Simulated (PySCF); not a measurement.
Gas-phase reaction: 2 Al(CH₃)₂OH + 2 O ⇌ Al₂H₆ + 4 HCHO (formaldehyde)

Computed with PySCF and rigid-rotor harmonic-oscillator thermochemistry at 1 bar. † marks an energy on the PBE0/def2-TZVP geometry and frequencies; other levels use their own. CCSD(T) freezes the core. 6-31G* has spherical d functions here. Open shells (unrestricted): O (multiplicity 3); the rest are closed-shell singlets. Spin-orbit splitting is ignored; it lowers the true energy and changes the entropy of O. B3LYP is the form with VWN-RPA correlation. Al(CH₃)₂OH, Al₂H₆: computed as isolated molecules; such fragments, hydroxides, amides, oligomers or adducts are transient or little studied in the gas. CCSD(T) isn't extrapolated to the basis-set limit.

```
level              ΔH°(298 K), kJ
-----------------  --------------
B3LYP/6-31G*           (withheld)
BLYP/def2-TZVP†              -206
CCSD(T)/def2-SVP†            -125
PBE0/def2-TZVP                -62
r2SCAN/def2-TZVP†      (withheld)
```

Question: Some entries are withheld; supply them.

Answer: 
- B3LYP/6-31G*, ΔH°(298 K), kJ: -164
- r2SCAN/def2-TZVP†, ΔH°(298 K), kJ: -65
